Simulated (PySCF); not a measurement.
# Indirect couplings

Bonds (- single, = double, # triple, : aromatic): N1#C2 1.157 Å, C2-C3 1.460 Å, C3-C4 1.513 Å, C4-C5 1.499 Å, C5-C6 1.500 Å, C6-C4 1.498 Å. C3 carries H7, H8; C4 carries H9; C5 carries H10, H11; C6 carries H12, H13. H11, H12 are cis to C3 on the ring; H10, H13 are trans to C3 on the ring.

Method: B3LYP/pcJ-1 (spin–dipole term only in couplings to heteroatoms)//PBE0-D3(BJ)/def2-SVP, PySCF 2.14; isolated molecule, single conformer, non-relativistic. Couplings are averaged over pairs made equivalent by symmetry, fast rotation or ring inversion, so a value needn't be that of the named pair in this geometry, while other rotamers aren't included; one pair stands for each set, and the list holds a selection of those of at least 0.8 Hz over up to four bonds.

Isotopes: $^{13}$C, $^{1}$H, $^{15}$N.

| pair | bonds | J (Hz) |
| --- | --- | --- |
| N1, C2 | 1 | ? |
| C2, C3 | 1 | ? |
| C3, C4 | 1 | ? |
| C3, H7 | 1 | 138.8 |
| C4, C5 | 1 | 15.4 |
| C4, H9 | 1 | ? |
| C5, C6 | 1 | 15.4 |
| C5, H10 | 1 | 171.6 |
| C5, H11 | 1 | 167.7 |
| N1, C3 | 2 | 3.4 |
| C2, C4 | 2 | ? |
| C4, H11 | 2 | ? |
| C5, H9 | 2 | -1.1 |
| C5, H13 | 2 | -2.2 |
| H10, H11 | 2 | ? |
| N1, H7 | 3 | -1.6 |
| C2, C5 | 3 | 3.6 |
| C2, H9 | 3 | 1.9 |
| C3, H10 | 3 | ? |
| C3, H11 | 3 | 7.1 |
| C5, H8 | 3 | 5.9 |
| H7, H9 | 3 | 8.3 |
| H9, H11 | 3 | 5.4 |
| H10, H12 | 3 | 6.7 |
| H10, H13 | 3 | 10.4 |
| H11, H12 | 3 | 10.8 |

**Question.** Estimate the withheld couplings, with signs.

**Answer.** 
- $^{1}J$(N1,C2) = -18.6 Hz (bond length 1.157 Å)
- $^{1}J$(C2,C3) = 66.0 Hz (bond length 1.460 Å)
- $^{1}J$(C3,C4) = 46.4 Hz (bond length 1.513 Å)
- $^{1}J$(C4,H9) = 171.1 Hz (bond length 1.095 Å, sp3 carbon)
- $^{2}J$(C2,C4) = -2.6 Hz (angle at C3 113°)
- $^{2}J$(C4,H11) = -2.5 Hz (angle at C5 118°)
- $^{2}J$(H10,H11) = -6.1 Hz (angle at C5 114°)
- $^{3}J$(C3,H10) = 3.4 Hz (dihedral angle 142°)

Run time: the B3LYP/pcJ-1 indirect spin-spin coupling run behind this (13 atoms in its input) needed 22 s of wall time on one thread of Intel Xeon 6975P-C, with a peak memory of 1 GiB. The host was shared with other jobs, which can slow a run.
